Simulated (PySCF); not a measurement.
Molecule: 1,2-hexadiene (C=C=CCCC, C$_{6}$H$_{10}$).

Geometry:
```json
{"atom": "C1", "x (Å)": "3.286", "y (Å)": "0.176", "z (Å)": "-0.177"}
{"atom": "C2", "x (Å)": "2.188", "y (Å)": "-0.066", "z (Å)": "0.492"}
{"atom": "C3", "x (Å)": "1.085", "y (Å)": "-0.298", "z (Å)": "1.159"}
{"atom": "C4", "x (Å)": "-0.247", "y (Å)": "0.340", "z (Å)": "0.879"}
{"atom": "C5", "x (Å)": "-1.296", "y (Å)": "-0.663", "z (Å)": "0.399"}
{"atom": "C6", "x (Å)": "-2.656", "y (Å)": "-0.029", "z (Å)": "0.156"}
{"atom": "H7", "x (Å)": "3.983", "y (Å)": "0.962", "z (Å)": "0.134"}
{"atom": "H8", "x (Å)": "3.548", "y (Å)": "-0.403", "z (Å)": "-1.070"}
{"atom": "H9", "x (Å)": "1.123", "y (Å)": "-1.036", "z (Å)": "1.973"}
{"atom": "H10", "x (Å)": "-0.612", "y (Å)": "0.827", "z (Å)": "1.802"}
{"atom": "H11", "x (Å)": "-0.124", "y (Å)": "1.140", "z (Å)": "0.132"}
{"atom": "H12", "x (Å)": "-0.931", "y (Å)": "-1.143", "z (Å)": "-0.524"}
{"atom": "H13", "x (Å)": "-1.388", "y (Å)": "-1.474", "z (Å)": "1.143"}
{"atom": "H14", "x (Å)": "-3.389", "y (Å)": "-0.769", "z (Å)": "-0.200"}
{"atom": "H15", "x (Å)": "-3.059", "y (Å)": "0.421", "z (Å)": "1.078"}
{"atom": "H16", "x (Å)": "-2.596", "y (Å)": "0.770", "z (Å)": "-0.600"}
```

Geometry PBE0-D3(BJ)/def2-SVP throughout; GIAO in PySCF 2.14, gas phase, one conformer, non-relativistic; equivalent atoms averaged; functional PBE0.

For orientation, 6-31G* gives these shifts δ (against TMS at the same level): C2 201.3, C3 87.5, C1 72.1, C4 32.6, C6 15.9, H7/H8 4.50, H10/H11 1.96, H12/H13 1.47, H14/H15/H16 1.00 ppm.

A run gave: C2 209.3, C3 90.1, C1 73.3, C4 33.0, C6 15.5, H7/H8 4.59, H10/H11 1.72, H12/H13 1.17, H14/H15/H16 0.87 ppm (shifts δ (against TMS at the same level)).

Task: Which basis set was used in that run?
A. 6-31G
B. def2-SVP
C. STO-3G
D. pcSseg-1

Result: B. C2 tells them apart best: def2-SVP gives 209.3, 6-31G gives 205.1, STO-3G gives 176.7, pcSseg-1 gives 223.3 ppm.

Wall times with 16 atoms in the input: PBE0/STO-3G NMR shielding, 2.4 s; PBE0/6-31G NMR shielding, 4.7 s; PBE0/6-31G* NMR shielding, 6.8 s; PBE0/def2-SVP NMR shielding, 9.2 s; PBE0/pcSseg-1 NMR shielding, 15 s. They ran on one thread (processor not recorded). This isn't a like-for-like benchmark.
